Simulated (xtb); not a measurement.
xtb input (GFN2-xTB):

```bash
xtb mol.xyz --gfn 2 --sp --chrg 1 --uhf 0
```
mol.xyz:
```
4

C      0.00000000    -0.00000000     0.00000000
H     -0.00996657     1.09156801    -0.02069198
H      0.95018374    -0.53760457    -0.01343118
H     -0.94021717    -0.55396344     0.03412316
```

End of the output:

```
         :::::::::::::::::::::::::::::::::::::::::::::::::::::
         ::                     SUMMARY                     ::
         :::::::::::::::::::::::::::::::::::::::::::::::::::::
         :: total energy              -3.019162455977 Eh    ::
         :: gradient norm              0.011238987140 Eh/a0 ::
         :: HOMO-LUMO gap              2.241836284954 eV    ::
         ::.................................................::
         :: SCC energy                -3.068917211389 Eh    ::
         :: -> isotropic ES            0.157313569877 Eh    ::
         :: -> anisotropic ES         -0.023768528687 Eh    ::
         :: -> anisotropic XC          0.016357353794 Eh    ::
         :: -> dispersion             -0.000208517003 Eh    ::
         :: repulsion energy           0.049754755412 Eh    ::
         :: add. restraining           0.000000000000 Eh    ::
         :: total charge               1.000000000000 e     ::
         :::::::::::::::::::::::::::::::::::::::::::::::::::::

           -------------------------------------------------
          |                Property Printout                |
           -------------------------------------------------

    * Orbital Energies and Occupations

         #    Occupation            Energy/Eh            Energy/eV
      -------------------------------------------------------------
         1        2.0000           -0.9500164             -25.8513
         2        2.0000           -0.8423685             -22.9220
         3        2.0000           -0.8423685             -22.9220 (HOMO)
         4                         -0.7599826             -20.6802 (LUMO)
         5                         -0.2372849              -6.4569
         6                         -0.0830857              -2.2609
         7                         -0.0830857              -2.2609
      -------------------------------------------------------------
                  HL-Gap            0.0823860 Eh            2.2418 eV
             Fermi-level           -0.8011755 Eh          -21.8011 eV

     #   Z          covCN         q      C6AA      α(0)
     1   6 C        2.773     0.097    25.842     8.326
     2   1 H        0.924     0.301     0.705     1.313
     3   1 H        0.924     0.301     0.705     1.313
     4   1 H        0.924     0.301     0.705     1.313

 Mol. C6AA /au·bohr⁶  :         57.764474
 Mol. C8AA /au·bohr⁸  :       1302.342794
 Mol. α(0) /au        :         12.265061

Wiberg/Mayer (AO) data.
largest (>0.10) Wiberg bond orders for each atom

 ---------------------------------------------------------------------------
     #   Z sym  total        # sym  WBO       # sym  WBO       # sym  WBO
 ---------------------------------------------------------------------------
     1   6 C    2.726 --     4 H    0.909     3 H    0.909     2 H    0.909
     2   1 H    0.909 --     1 C    0.909
     3   1 H    0.909 --     1 C    0.909
     4   1 H    0.909 --     1 C    0.909
 ---------------------------------------------------------------------------
Note: The following floating-point exceptions are signalling: IEEE_DENORMAL
normal termination of xtb

Topologies differ in total number of bonds
Writing topology from bond orders to xtbtopo.mol

molecular dipole:
                 x           y           z       tot (Debye)
 q only:        0.000       0.000      -0.000
   full:        0.000       0.000      -0.000       0.000
molecular quadrupole (traceless):
                xx          xy          yy          xz          yz          zz
 q only:        0.960      -0.001       0.960      -0.072      -0.055      -1.920
  q+dip:        1.487      -0.002       1.489      -0.112      -0.086      -2.976
   full:        0.579      -0.001       0.580      -0.043      -0.033      -1.159

           -------------------------------------------------
          | TOTAL ENERGY               -3.019162455977 Eh   |
          | GRADIENT NORM               0.011238987140 Eh/α |
          | HOMO-LUMO GAP               2.241836284954 eV   |
           -------------------------------------------------

------------------------------------------------------------------------
------------------------------------------------------------------------
 total:
 SCF:
```
